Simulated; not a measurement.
Results of r²SCAN0 (PAW) for zinc-blende HgS (metastable phase).

Numerical settings: plane-wave cutoff 520 eV, 8×8×8 k mesh, Fermi–Dirac smearing 0.01 eV, scalar-relativistic PAW data made under PBE.

Pressure at four volumes; x = ln(V/25.489 Å³). One pressure is withheld.

```tsv
V (Å³/atom)	x	P (GPa)
24.263	-0.0493	?
24.902	-0.0233	1.73
25.489	0.0000	0.12
26.817	0.0508	-2.82
```

Question: Pass a parabola P(x) through the three rows shown, estimate the bulk modulus and its pressure derivative near zero pressure, and predict the withheld pressure.

Answer: Slopes between the rows: (0.12 − (1.73))/(0.0000 − (-0.0233)) = -69.10 and (-2.82 − (0.12))/(0.0508 − (0.0000)) = -57.87 GPa. Their difference over the span 0.0741 is c = 11.23/0.0741 = 151.6 GPa, so P(x) = 1.73 + (-69.10)(x − (-0.0233)) + 151.6 (x − (-0.0233))(x − (0.0000)). At the middle row B = −dP/dx = −[-69.10 + 151.6 × 0.0233] = 65.6 GPa, and B′ = dB/dP = 2c/B = 4.6. At x = -0.0493 the parabola gives 3.72 GPa; the run gives 3.73 GPa. The Birch–Murnaghan fit to the energies at all volumes has B0 = 64.6 GPa and B′ = 4.7.

Spin–orbit coupling is not included; it can shift volumes and moduli of such heavy elements.
